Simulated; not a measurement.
A geometry relaxed with B3LYP-D3(BJ)/def2-TZVP, charge 0, multiplicity 1:

```xyz
5

F      1.1401    -0.6481    -0.1459
C     -0.0105     0.0068     0.0613
F     -1.0042    -0.6887    -0.5084
F      0.0679     1.2037    -0.5363
H     -0.1933     0.1262     1.1294
```

Question: Write the SMILES and the bond lengths and angles.

Answer: `FC(F)F`
Bond lengths (Å): F1–C2 1.340, C2–F3 1.340, C2–F4 1.340, C2–H5 1.090. Angles (°): F1–C2–F3 108.5, F1–C2–F4 108.5, F1–C2–H5 110.4, F3–C2–F4 108.5, F3–C2–H5 110.4, F4–C2–H5 110.4.
